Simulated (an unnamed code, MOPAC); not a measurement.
Process, species as SMILES: C=S (CH2S) + 2 [H][H] (H2) -> C (CH4) + S (H2S)

Wanted: energy of full hydrogenation (enthalpy at 298 K), in kcal/mol. Conventions: no dispersion term unless named; 6-31G* and kin with 6d, 5d where marked; non-relativistic; PM7 with its own dispersion and hydrogen-bond terms; no spin-orbit coupling. Ab initio and DFT rows: single points at B3LYP-D3(BJ) geometries (unnamed code), with unscaled harmonic terms from B3LYP/6-31G* (unnamed code) at its own minima. Semi-empirical rows: MOPAC heats of formation at their own minima for 298 K.

```csv
species,coefficient,"E at B3LYP/6-31G* (unnamed code), Eh","E at PBE/def2-TZVPD (unnamed code), Eh","H(298 K) - E, kcal/mol","heat of formation at PM7 (MOPAC), kcal/mol"
C=S (CH2S),-1,-437.46218,-437.26482,18.05,33.91
[H][H] (H2),-2,-1.17549,-1.16589,8.44,-32.01
C (CH4),+1,-40.51834,-40.46301,30.76,-14.40
S (H2S),+1,-399.38539,-399.22829,11.88,-3.51
```

 1 Eh = 627.5095 kcal/mol.

**Question.** Work the quantity out at each level.

**Answer.** 
- B3LYP/6-31G*: the sum of coefficient times E is -0.09057 Eh, or -56.83 kcal/mol; the thermal terms add 7.71. Result: -49.1 kcal/mol.
- PBE/def2-TZVPD: the sum of coefficient times E is -0.09470 Eh, or -59.43 kcal/mol; the thermal terms add 7.71. Result: -51.7 kcal/mol.
- PM7: the sum of coefficient times heat of formation is 12.20 kcal/mol; it needs no thermal term.
